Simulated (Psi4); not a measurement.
**UHSE06/def2-SVPD run of AlNH3S (SMILES [NH2][Al][SH])**

What is the vertical doublet–quartet gap of AlNH3S at UHSE06/def2-SVPD? 

Program for the calculation: Psi4 1.11.

### 1 The system as given

AlNH3S has 6 atoms, charge 0, and is taken as a doublet. As SMILES, `[NH2][Al][SH]`. Geometry: relaxed at PBE0-D4/def2-TZVP. This is one conformer, not always the lowest.

Bond lengths: N1–Al2 1.770 Å, Al2–S3 2.208 Å, N1–H4 1.009 Å, N1–H5 1.007 Å, S3–H6 1.343 Å. Angles: N1–Al2–S3 115.8°, Al2–N1–H4 125.1°, Al2–N1–H5 124.5°, Al2–S3–H6 93.4°, H4–N1–H5 110.4°.

### 2 A single-point energy at UHSE06/def2-SVPD

job.py reads:

```python
import psi4

psi4.set_memory(1600000000)
psi4.set_num_threads(1)
psi4.set_output_file('output.dat', False)

molecule = psi4.geometry("""
0 2
N     -1.71870591     0.37170913    -1.84645140
Al     0.27004186    -1.50006460     0.08579357
S      2.59289322     0.58241359     2.85688796
H     -1.85325441     2.27126183    -1.76368139
H     -2.87861981    -0.31822988    -3.18740105
H      3.66739149    -1.52803254     3.76754697
units bohr
symmetry c1
""")

psi4.set_options({
    'reference': 'uks',
    'puream': True,
    'e_convergence': 1e-09,
    'd_convergence': 1e-08,
    'scf_type': 'pk',
    'dft_radial_points': 99,
    'dft_spherical_points': 590,
    'maxiter': 200,
})

e = psi4.energy('hse06/def2-SVPD', molecule=molecule)
print(f'hse06/def2-SVPD energy: {e:.10f} Eh')
for k, v in sorted(psi4.core.scalar_variables().items()):
    print(f'{k:45s} {v:18.10f}')
```

The run is started by

```bash
python job.py
```

output.dat:

```text
[...]
  Running in c1 symmetry.
[...]
  Nuclear repulsion =  122.153682967939204
[...]
  Multiplicity = 2
[...]
  Nalpha       = 20
  Nbeta        = 19
[...]
    Number of basis functions: 95
[...]
   @UKS iter   1:  -696.37056033387807   -1.31335e-01   8.86677e-03 ADIIS/DIIS
[...]
   @UKS iter  15:  -696.70918661434609   -5.68434e-13   1.68304e-09 DIIS
[...]
   @S^2 Observed:                7.522470059E-01
[...]
    Orbital Energies [Eh]
    ---------------------
    Alpha Occupied:
       1A    -88.993541     2A    -56.159804     3A    -14.358836
       4A     -7.984808     5A     -5.924806     6A     -5.922527
       7A     -5.918026     8A     -4.182955     9A     -2.716732
      10A     -2.716349    11A     -2.712430    12A     -0.832360
      13A     -0.721960    14A     -0.485144    15A     -0.445664
      16A     -0.395938    17A     -0.333205    18A     -0.279521
      19A     -0.255290    20A     -0.202190
    Alpha Virtual:
      21A     -0.044793    22A     -0.012382    23A     -0.001983
      24A      0.021613    25A      0.039849    26A      0.052894
[...]
  @UKS Final Energy:  -696.70918661434609
   => Energetics <=
    Nuclear Repulsion Energy =            122.1536829679392042
    One-Electron Energy =               -1206.3436947194927598
    Two-Electron Energy =                 427.4600317137757770
    DFT Exchange-Correlation Energy =     -39.9792065765683091
    Empirical Dispersion Energy =           0.0000000000000000
    VV10 Nonlocal Energy =                  0.0000000000000000
    Total Energy =                       -696.7091866143460948
[...]
 Multipole Moments:
 ------------------------------------------------------------------------------------
     Multipole            Electronic (a.u.)      Nuclear  (a.u.)        Total (a.u.)
 ------------------------------------------------------------------------------------
 L = 1.  Multiply by 2.5417464519 to convert [e a0] to [Debye]
 Dipole X            :          1.1247413           -1.4863442           -0.3616029
 Dipole Y            :         -1.4634295            1.1701747           -0.2932548
 Dipole Z            :          1.0442270           -1.4718384           -0.4276115
 Magnitude           :                                                    0.6321445
[...]
```

The script printed:

```text
hse06/def2-SVPD energy: -696.7091866143 Eh
CURRENT ENERGY                                   -696.7091866143
CURRENT REFERENCE ENERGY                         -696.7091866143
DD SOLVATION ENERGY                                 0.0000000000
DFT FUNCTIONAL TOTAL ENERGY                      -696.7091866143
DFT TOTAL ENERGY                                 -696.7091866143
DFT VV10 ENERGY                                     0.0000000000
DFT XC ENERGY                                     -39.9792065766
GRID ELECTRONS ALPHA                               19.9999997255
GRID ELECTRONS BETA                                18.9999997174
GRID ELECTRONS TOTAL                               38.9999994429
NUCLEAR REPULSION ENERGY                          122.1536829679
ONE-ELECTRON ENERGY                             -1206.3436947195
PCM POLARIZATION ENERGY                             0.0000000000
PE ENERGY                                           0.0000000000
SCF ITERATION ENERGY                             -696.7091866143
SCF ITERATIONS                                     15.0000000000
SCF TOTAL ENERGY                                 -696.7091866143
TWO-ELECTRON ENERGY                               427.4600317138
XC GRID RADIAL POINTS                              99.0000000000
XC GRID SPHERICAL POINTS                          590.0000000000
XC GRID TOTAL POINTS                           337075.0000000000
```

Wall time 35 s (1 thread of Intel Xeon 6975P-C (Granite Rapids), shared host); peak memory 0.85 GiB.

### 3 The quartet

input.inp reads:

```
memory 1600 MB

molecule molecule1 {
  0 4
  N     -1.71870591     0.37170913    -1.84645140
  Al     0.27004186    -1.50006460     0.08579357
  S      2.59289322     0.58241359     2.85688796
  H     -1.85325441     2.27126183    -1.76368139
  H     -2.87861981    -0.31822988    -3.18740105
  H      3.66739149    -1.52803254     3.76754697
  units bohr
  symmetry c1
}

set basis def2-SVPD
set reference uks
set puream true
set e_convergence 1e-09
set d_convergence 1e-08
set scf_type pk
set dft_radial_points 99
set dft_spherical_points 590
set maxiter 200

result, w = energy("hse06", return_wfn=True)
oeprop(w, "DIPOLE", "MAYER_INDICES", "MULLIKEN_CHARGES", title="HSE06")
```

The run is started by

```bash
psi4 -i input.inp -o input.out -n 1
```

input.out (excerpt; [...] marks lines left out):

```text
[...]
  Running in c1 symmetry.
[...]
  Nuclear repulsion =  122.153682967939204
[...]
  Multiplicity = 4
[...]
  Nalpha       = 21
  Nbeta        = 18
[...]
    Number of basis functions: 95
[...]
   @UKS iter   1:  -696.17268517386185    6.65403e-02   8.83477e-03 DIIS/ADIIS
[...]
   @UKS iter  16:  -696.53087052505703   -1.87583e-11   8.01022e-09 DIIS
[...]
   @S^2 Observed:                3.758144736E+00
[...]
  @UKS Final Energy:  -696.53087052505703
   => Energetics <=
    Nuclear Repulsion Energy =            122.1536829679392042
    One-Electron Energy =               -1205.2911838664558672
    Two-Electron Energy =                 426.5520165908023955
    DFT Exchange-Correlation Energy =     -39.9453862173427154
    Empirical Dispersion Energy =           0.0000000000000000
    VV10 Nonlocal Energy =                  0.0000000000000000
    Total Energy =                       -696.5308705250570256
[...]
 Multipole Moments:
 ------------------------------------------------------------------------------------
     Multipole            Electronic (a.u.)      Nuclear  (a.u.)        Total (a.u.)
 ------------------------------------------------------------------------------------
 L = 1.  Multiply by 2.5417464519 to convert [e a0] to [Debye]
 Dipole X            :          1.0616625           -1.4863442           -0.4246817
 Dipole Y            :         -0.2244739            1.1701747            0.9457008
 Dipole Z            :          1.1249737           -1.4718384           -0.3468647
 Magnitude           :                                                    1.0931695
[...]
  Mulliken Charges: (a.u.)
   Center  Symbol    Alpha    Beta     Spin     Total
       1     N     3.66015  3.04502  0.61512  0.29483
       2    AL     7.44251  5.63615  1.80636 -0.07866
       3     S     8.58658  7.89785  0.68873 -0.48442
       4     H     0.50489  0.51617 -0.01129 -0.02106
       5     H     0.48362  0.51681 -0.03320 -0.00043
       6     H     0.32226  0.38799 -0.06573  0.28974
   Total alpha = 21.00000, Total beta = 18.00000, Total charge =  0.00000
  Mayer Bond Indices:
[...]
```

Wall time 38 s (1 thread of Intel Xeon 6975P-C (Granite Rapids), shared host); peak memory 0.85 GiB.

### 4 Summary of results

At UHSE06/def2-SVPD:

| quantity | value |
| --- | --- |
| doublet: total energy | -696.70919 Eh |
| doublet: dipole moment | 1.61 D |
| doublet: HOMO energy (highest over α and β) | -5.50 eV |
| doublet: LUMO energy (lowest over α and β) | -2.91 eV |
| doublet: ⟨S²⟩ | 0.752 |
| quartet: total energy | -696.53087 Eh |
| quartet: dipole moment | 2.78 D |
| quartet: HOMO energy (highest over α and β) | -2.22 eV |
| quartet: ⟨S²⟩ | 3.758 |
| vertical energy of the quartet above the doublet | 4.852 eV |

**Reading.** At this shape the quartet lies 4.85 eV (468 kJ/mol) above the doublet. Mulliken charges (quartet) run from -0.48 on S3 to +0.29 on N1; in a basis this large or diffuse they mean little.
